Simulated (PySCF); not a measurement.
C₂H₇N, triplet, at the geometry of the source list (a higher spin typed on purpose: for a closed-shell molecule this is an excited state) (in this run its highest filled SCF level lies above zero, so its values depend strongly on the basis, on diffuse functions most of all), atoms displaced at random by about 0.03 Å a coordinate; PySCF with HF/STO-3G, gradient by finite differences.

PySCF was given this input:
```python
from pyscf import gto, scf

mol = gto.M(
    atom='''
C     1.18303130    0.22285328    0.13133279
N    -0.03978802    0.22796281   -0.66812601
C    -1.22039849   -0.04534710    0.05585003
H     1.35266464   -0.73356346    0.66421845
H     1.10010328    0.95440413    0.93397724
H     2.05779682    0.44412881   -0.50881603
H     0.07776538   -0.47774723   -1.48684558
H    -1.16074732   -1.04586519    0.61034322
H    -2.04291606   -0.06163019   -0.52309584
H    -1.36511075    0.73554804    0.83593722
''',
    basis='sto-3g',
    spin=2,
    verbose=4,
)

mf = scf.UHF(mol)
mf.conv_tol = 1e-11
mf.kernel()
scan, done = mf.as_scanner(), []
scan.scf_summary = {}
def energy(d):
    c = mol.atom_coords()
    c[1, 0] += d
    e = scan(mol.set_geom_(c, unit='Bohr', inplace=False))
    done.append(scan.converged)
    return e
h = 1e-4
fd = (energy(h) - energy(-h)) / (2 * h)
print('dE/dx =', fd)
```

The log (banner, timings and long lists left out):

```
PySCF version 2.14.0

[INPUT] verbose = 4
[INPUT] num. atoms = 10
[INPUT] num. electrons = 26
[INPUT] charge = 0
[INPUT] spin (= nelec alpha-beta = 2S) = 2
[INPUT] symmetry False subgroup None
[INPUT] Mole.unit = angstrom
[INPUT] Symbol           X                Y                Z      unit          X                Y                Z       unit  Magmom
[INPUT]  1 C      1.183031300000   0.222853280000   0.131332790000 AA    2.235605153788   0.421131665161   0.248183004275 Bohr   0.0
[INPUT]  2 N     -0.039788020000   0.227962810000  -0.668126010000 AA   -0.075188460839   0.430787277486  -1.262575175598 Bohr   0.0
[INPUT]  3 C     -1.220398490000  -0.045347100000   0.055850030000 AA   -2.306218908933  -0.085693599543   0.105541260749 Bohr   0.0
[INPUT]  4 H      1.352664640000  -0.733563460000   0.664218450000 AA    2.556165707983  -1.386234034388   1.255190957383 Bohr   0.0
[INPUT]  5 H      1.100103280000   0.954404130000   0.933977240000 AA    2.078893907936   1.803562417854   1.764961190177 Bohr   0.0
[INPUT]  6 H      2.057796820000   0.444128810000  -0.508816030000 AA    3.888672409801   0.839281814929  -0.961522944488 Bohr   0.0
[INPUT]  7 H      0.077765380000  -0.477747230000  -1.486845580000 AA    0.146955270173  -0.902811421470  -2.809730935720 Bohr   0.0
[INPUT]  8 H     -1.160747320000  -1.045865190000   0.610343220000 AA   -2.193494534623  -1.976398772316   1.153381527785 Bohr   0.0
[INPUT]  9 H     -2.042916060000  -0.061630190000  -0.523095840000 AA   -3.860551848876  -0.116464180105  -0.988507874499 Bohr   0.0
[INPUT] 10 H     -1.365110750000   0.735548040000   0.835937220000 AA   -2.579685447200   1.389984347061   1.579692403130 Bohr   0.0

nuclear repulsion = 84.4305422654658
number of shells = 16
number of NR pGTOs = 66
number of NR cGTOs = 22
basis = sto-3g
ecp = {}

******** <class 'pyscf.scf.uhf.UHF'> ********
method = UHF
initial guess = minao
damping factor = 0
level_shift factor = 0
DIIS = <class 'pyscf.scf.diis.CDIIS'>
diis_start_cycle = 1
diis_space = 8
diis_damp = 0
SCF conv_tol = 1e-11
SCF conv_tol_grad = None
SCF max_cycles = 50
direct_scf = True
direct_scf_tol = 1e-13
number electrons alpha = 14  beta = 12
Set gradient conv threshold to 3.16228e-06
init E= -132.891654640651

cycle= 1 E= -132.144140790971  delta_E= 0.748  |g|= 0.201  |ddm|= 3.31

cycle= 2 E= -132.197377957147  delta_E= -0.0532  |g|= 0.0892  |ddm|= 0.37
cycle= 3 E= -132.210565328845  delta_E= -0.0132  |g|= 0.0413  |ddm|= 0.332
cycle= 4 E= -132.214634803493  delta_E= -0.00407  |g|= 0.0201  |ddm|= 0.222
cycle= 5 E= -132.216303776173  delta_E= -0.00167  |g|= 0.0127  |ddm|= 0.198
cycle= 6 E= -132.217373559984  delta_E= -0.00107  |g|= 0.00757  |ddm|= 0.214
cycle= 7 E= -132.217785710731  delta_E= -0.000412  |g|= 0.00365  |ddm|= 0.157
cycle= 8 E= -132.217878872483  delta_E= -9.32e-05  |g|= 0.00124  |ddm|= 0.0974
cycle= 9 E= -132.217883884715  delta_E= -5.01e-06  |g|= 0.000549  |ddm|= 0.0148
cycle= 10 E= -132.217885098511  delta_E= -1.21e-06  |g|= 0.000196  |ddm|= 0.00496
cycle= 11 E= -132.217885258584  delta_E= -1.6e-07  |g|= 8.23e-05  |ddm|= 0.00238
cycle= 12 E= -132.217885277514  delta_E= -1.89e-08  |g|= 4.96e-05  |ddm|= 0.000463
cycle= 13 E= -132.217885286749  delta_E= -9.23e-09  |g|= 2.54e-05  |ddm|= 0.000689
cycle= 14 E= -132.217885288808  delta_E= -2.06e-09  |g|= 8.56e-06  |ddm|= 0.000139
cycle= 15 E= -132.217885289085  delta_E= -2.77e-10  |g|= 2.87e-06  |ddm|= 8.97e-05
cycle= 16 E= -132.217885289111  delta_E= -2.57e-11  |g|= 1.41e-06  |ddm|= 2.32e-05
cycle= 17 E= -132.217885289118  delta_E= -7.16e-12  |g|= 7.25e-07  |ddm|= 1.38e-05
Extra cycle  E= -132.217885289119  delta_E= -1.08e-12  |g|= 5.49e-07  |ddm|= 4.13e-06
converged SCF energy = -132.217885289119  <S^2> = 2.0110382  2S+1 = 3.0073498
Create scanner for <class 'pyscf.scf.uhf.UHF'>

WARN: Mole.unit (angstrom) is changed to Bohr

New geometry
   1 C      1.183031300000   0.222853280000   0.131332790000 AA    2.235605153788   0.421131665161   0.248183004275 Bohr
   2 N     -0.039735102279   0.227962810000  -0.668126010000 AA   -0.075088460839   0.430787277486  -1.262575175598 Bohr
   3 C     -1.220398490000  -0.045347100000   0.055850030000 AA   -2.306218908933  -0.085693599543   0.105541260749 Bohr
   4 H      1.352664640000  -0.733563460000   0.664218450000 AA    2.556165707983  -1.386234034388   1.255190957383 Bohr
   5 H      1.100103280000   0.954404130000   0.933977240000 AA    2.078893907936   1.803562417854   1.764961190177 Bohr
   6 H      2.057796820000   0.444128810000  -0.508816030000 AA    3.888672409801   0.839281814929  -0.961522944488 Bohr
   7 H      0.077765380000  -0.477747230000  -1.486845580000 AA    0.146955270173  -0.902811421470  -2.809730935720 Bohr
   8 H     -1.160747320000  -1.045865190000   0.610343220000 AA   -2.193494534623  -1.976398772316   1.153381527785 Bohr
   9 H     -2.042916060000  -0.061630190000  -0.523095840000 AA   -3.860551848876  -0.116464180105  -0.988507874499 Bohr
  10 H     -1.365110750000   0.735548040000   0.835937220000 AA   -2.579685447200   1.389984347061   1.579692403130 Bohr

******** <class 'pyscf.scf.hf.UHF_Scanner'> ********
method = UHF_Scanner
initial guess = minao
damping factor = 0
level_shift factor = 0
DIIS = <class 'pyscf.scf.diis.CDIIS'>
diis_start_cycle = 1
diis_space = 8
diis_damp = 0
SCF conv_tol = 1e-11
SCF conv_tol_grad = None
SCF max_cycles = 50
direct_scf = True
direct_scf_tol = 1e-13
number electrons alpha = 14  beta = 12
Set gradient conv threshold to 3.16228e-06
init E= -132.217889042209
cycle= 1 E= -132.21788551237  delta_E= 3.53e-06  |g|= 1.33e-05  |ddm|= 0.000115
cycle= 2 E= -132.217885512574  delta_E= -2.04e-10  |g|= 5e-06  |ddm|= 4.35e-05
cycle= 3 E= -132.217885512612  delta_E= -3.79e-11  |g|= 2.7e-06  |ddm|= 1.72e-05
cycle= 4 E= -132.217885512636  delta_E= -2.46e-11  |g|= 1.3e-06  |ddm|= 2.31e-05
cycle= 5 E= -132.217885512644  delta_E= -7.9e-12  |g|= 6.15e-07  |ddm|= 1.68e-05
Extra cycle  E= -132.217885512645  delta_E= -1.19e-12  |g|= 4.88e-07  |ddm|= 3.8e-06
converged SCF energy = -132.217885512645  <S^2> = 2.0110375  2S+1 = 3.0073494

WARN: Mole.unit (angstrom) is changed to Bohr

New geometry
   1 C      1.183031300000   0.222853280000   0.131332790000 AA    2.235605153788   0.421131665161   0.248183004275 Bohr
   2 N     -0.039840937721   0.227962810000  -0.668126010000 AA   -0.075288460839   0.430787277486  -1.262575175598 Bohr
   3 C     -1.220398490000  -0.045347100000   0.055850030000 AA   -2.306218908933  -0.085693599543   0.105541260749 Bohr
   4 H      1.352664640000  -0.733563460000   0.664218450000 AA    2.556165707983  -1.386234034388   1.255190957383 Bohr
   5 H      1.100103280000   0.954404130000   0.933977240000 AA    2.078893907936   1.803562417854   1.764961190177 Bohr
   6 H      2.057796820000   0.444128810000  -0.508816030000 AA    3.888672409801   0.839281814929  -0.961522944488 Bohr
   7 H      0.077765380000  -0.477747230000  -1.486845580000 AA    0.146955270173  -0.902811421470  -2.809730935720 Bohr
   8 H     -1.160747320000  -1.045865190000   0.610343220000 AA   -2.193494534623  -1.976398772316   1.153381527785 Bohr
   9 H     -2.042916060000  -0.061630190000  -0.523095840000 AA   -3.860551848876  -0.116464180105  -0.988507874499 Bohr
  10 H     -1.365110750000   0.735548040000   0.835937220000 AA   -2.579685447200   1.389984347061   1.579692403130 Bohr

******** <class 'pyscf.scf.hf.UHF_Scanner'> ********
method = UHF_Scanner
initial guess = minao
damping factor = 0
level_shift factor = 0
DIIS = <class 'pyscf.scf.diis.CDIIS'>
diis_start_cycle = 1
diis_space = 8
diis_damp = 0
SCF conv_tol = 1e-11
SCF conv_tol_grad = None
SCF max_cycles = 50
direct_scf = True
direct_scf_tol = 1e-13
number electrons alpha = 14  beta = 12
Set gradient conv threshold to 3.16228e-06
init E= -132.217878026618
cycle= 1 E= -132.217885059445  delta_E= -7.03e-06  |g|= 2.66e-05  |ddm|= 0.00023
cycle= 2 E= -132.217885060261  delta_E= -8.16e-10  |g|= 1e-05  |ddm|= 8.67e-05
cycle= 3 E= -132.217885060413  delta_E= -1.52e-10  |g|= 5.41e-06  |ddm|= 3.46e-05
cycle= 4 E= -132.217885060511  delta_E= -9.78e-11  |g|= 2.64e-06  |ddm|= 4.66e-05
cycle= 5 E= -132.217885060545  delta_E= -3.4e-11  |g|= 1.28e-06  |ddm|= 3.48e-05
cycle= 6 E= -132.217885060555  delta_E= -1.06e-11  |g|= 6.56e-07  |ddm|= 2.26e-05
cycle= 7 E= -132.217885060558  delta_E= -2.56e-12  |g|= 3.17e-07  |ddm|= 1.28e-05
Extra cycle  E= -132.217885060558  delta_E= -3.41e-13  |g|= 2.43e-07  |ddm|= 1.66e-06
converged SCF energy = -132.217885060558  <S^2> = 2.0110395  2S+1 = 3.0073507
dE/dx = -0.0022604345417676086
```
